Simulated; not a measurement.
C4H11N can be A, `CCCCN`, or B, `CCCNC`.

Program: an electronic-structure code. Geometries: PBE0-D4/def2-TZVP. ΔE: electronic, gas phase. CBS: MP2 limit from def2 TZ/QZ plus the TZ coupled-cluster correction, frozen cores. Functionals use def2-TZVPP. B3LYP here is the variant with VWN-RPA as its local correlation; programs differ in this. Each species was taken in one conformer, which may not be the lowest.

(1) Which isomer does CCSD(T)/CBS put lower? Give the gap. (Best estimate.)

(2) Give E(B) − E(A) in kcal/mol with MP2/def2-TZVPP, B2PLYP, PBE0-D4, B3LYP, PBE-D4, ωB97M-V, CCSD(T)/def2-TZVPP. (Estimate.)

Largest T1 diagnostic: 0.009.

Answers

(1) The program gave: A, by 6.7 kcal/mol.

(2) The program gave: MP2/def2-TZVPP 6.8, B2PLYP 6.0, PBE0-D4 6.1, B3LYP 5.5, PBE-D4 5.7, ωB97M-V 6.3, CCSD(T)/def2-TZVPP 6.5. None reverses the order clearly.

In def2-TZVPP, CCSD(T) changes the Hartree–Fock value by +0.7 kcal/mol (the triples alone add −0.0 kcal/mol) and MP2 changes it by +1.1 kcal/mol.

Wall times of runs on species here (16 atoms): PBE-D4/def2-TZVPP single point (2 runs), 1.8 to 3.1 s each; CCSD(T)/def2-TZVPP single point (2 runs), 2.9 to 5.9 min each. They ran on 4 threads of Intel Xeon 6975P-C or Intel Xeon Platinum 8581C. The hosts were shared with other jobs. The program was a development build.
